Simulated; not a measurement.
**BH₂− (triplet): inputs that go wrong at distance B1–H2 = 1.919 Å**

2 inputs are run for BH₂− (triplet) as typed; the log has to tell whether the result can be used and what must change.

Program: an electronic-structure code, Gaussian basis. Level of theory: the settings change from run to run. These are calculated values, not measurements.

16 further runs of the same task are left out: 3 for a known fault of the program, 13 that didn't finish.

### 1 The system

The geometry derives from a PBE0/def2-TZVPD stationary point (not a proven minimum). One bond is set to the value named and the two fragments are kept rigid.

3 atoms, charge -1, spin multiplicity 3.

Atoms are counted from 1 here; the program's logs count them from 0.

Bond lengths: B1–H3 1.209 Å.

### 2 Input 1

in.yaml reads:

```yaml
crystal:
  periodic: [false, false, false]
  atoms:
    - {symbol: B, position_ang: [0.000000, -0.105934, 0.050337]}
    - {symbol: H, position_ang: [0.000000, 0.721081, -1.681312]}
    - {symbol: H, position_ang: [0.000000, 0.415150, 1.141410]}
basis:
  gaussian: {orbitals: aug-cc-pVDZ}
total_charge: -1
magnetization: {spin_polarized: false, initial_magnetization: 2}
correlation: {method: sc_nevpt2, electrons: outside_noble_gas, active_space: {window: {electrons: 4, orbitals: 4}, states: [{multiplicity: 3, weights: [0]}]}}
```

Started as:

```bash
$ dft run in.yaml --threads 1 --pin off --events-out ev --progress --plain --max-ram 2393MiB
```

Standard output:

```text
Error: set 0 asks for 1 states and needs as many positive weights; it has [0.0]
```

Wall time 0.03 s (1 thread of Arm Neoverse V2, shared host).

What is wrong: The run was refused. The list of states asked for (weights, spin or count) can't be met. Fix: mend what the message names.

### 3 Input 2

in.yaml reads:

```yaml
crystal:
  periodic: [false, false, false]
  atoms:
    - {symbol: B, position_ang: [0.000000, -0.105934, 0.050337]}
    - {symbol: H, position_ang: [0.000000, 0.721081, -1.681312]}
    - {symbol: H, position_ang: [0.000000, 0.415150, 1.141410]}
basis:
  gaussian: {orbitals: def2-SVP}
total_charge: -1
correlation: {method: fic_mrcisd_q, electrons: all, active_space: {window: {electrons: 4, orbitals: 4}}}
magnetization: {spin_polarized: true, initial_magnetization: 2}
```

Same command.

Standard output:

```text
Error: invalid value for `correlation.active_space`: it starts from restricted Hartree–Fock orbitals; set hamiltonian.xc: hf without magnetization.spin_polarized
```

Run time: 0.03 s. Hardware: 1 thread of Arm Neoverse V2, shared host.

Diagnosis: The run was refused. An active space is asked on unrestricted orbitals. Fix: drop spin_polarized: true.

### 4 Summary

```csv
input,level,ended,cause,time
1,"NEVPT2(4,4)/aug-cc-pVDZ",refused,"the list of states asked for (weights, spin or count) can't be met",0.03 s
2,"MRCISD+Q(4,4)/def2-SVP",refused,an active space is asked on unrestricted orbitals,0.03 s
```

2 refused.
